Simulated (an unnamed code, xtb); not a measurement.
Bond length: GFN2-xTB against CCSD(T) for 8 species with C–H bonds (Å; each level at its own relaxed geometries; xtb for GFN2-xTB; the unnamed code for the rest; where no basis is named, def2-TZVP; correlated levels with the program's default frozen cores; DFT functionals carry a dispersion term only where D3 is named).

```csv
species,quantity,GFN2-xTB,CCSD(T),GFN2-xTB − CCSD(T)
"acetylene, singlet",mean C–H bond,1.050,1.066,-0.017
"hydrogen cyanide, singlet",mean C–H bond,1.059,1.070,-0.011
"CHF, singlet",mean C–H bond,1.114,1.125,-0.010
"BH2(CH3), singlet",mean C–H bond,1.089,1.098,-0.008
"Li(Me), singlet",mean C–H bond,1.095,1.101,-0.006
"methylamine, singlet",mean C–H bond,1.093,1.095,-0.003
"CH(OH), singlet",mean C–H bond,1.114,1.116,-0.002
"[CHO]+, singlet",mean C–H bond,1.098,1.097,+0.001
```

Over these rows GFN2-xTB lies above CCSD(T) in 1 and below it in 7. Mean signed difference -0.007 Å (median -0.007), mean absolute 0.007 Å. Range: -0.017 (acetylene, singlet) to +0.001 ([CHO]+, singlet); nearest: [CHO]+, singlet.

CCSD(T) is a level with limits of its own, so these are differences from it and not errors. How the rows were picked: each rests on the lowest structure that CCSD(T) found for a species, here main-group singlets alone whose bonds of this kind lie within 0.06 Å of each other, and only if it has the bonds drawn (isomer and cluster sets apart). 21 such values of this class stand on points that pass the checks (modes over 15 cm⁻¹, clear bonding, no singlet with degenerate open orbitals and, where defined, T1 under 0.022 for singlets or 0.03 for open shells and <S²> within 0.1 of the pure value); d metals and atoms beyond krypton are not taken. For 21 of them GFN2-xTB reaches like points (same bonds, angles within 12°, torsions within 30°, angle sums at three-coordinate atoms within 8°) that pass too. These 8, one a species, are a random draw from those not tabulated elsewhere. Differences are taken before rounding.

CH(OH), singlet, CHF, singlet: The log notes that the restricted HF determinant, a minimum among restricted ones, is lowered by spin polarisation, as is common in HF with low-lying triplets, stretched bonds or diradicals.
CHF, singlet: The multiplicity was held at 1; other spin states were not compared, and one may lie lower.
